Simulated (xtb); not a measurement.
xtb input:

```bash
xtb mol.xyz --gfn 2 --ohess tight --chrg 0 --uhf 2
```
mol.xyz:
```
5

C     -0.02446202    -0.00844170    -0.01193869
H     -0.67508980    -0.28746040    -0.78659901
H      0.11512902     1.04313076    -0.01201442
H     -0.32829643    -0.31427893     1.00059379
H      0.97759765    -0.48824452    -0.23513518
```

Predict the final energy.

-3.95665 Eh (GFN2-xTB). With `--uhf 2` this is the triplet, not methane's singlet ground state, and one C–H bond breaks during the optimisation: the energy is that of a methyl radical with a distant H atom. The final structure has two small imaginary frequencies (30i and 21i cm⁻¹).
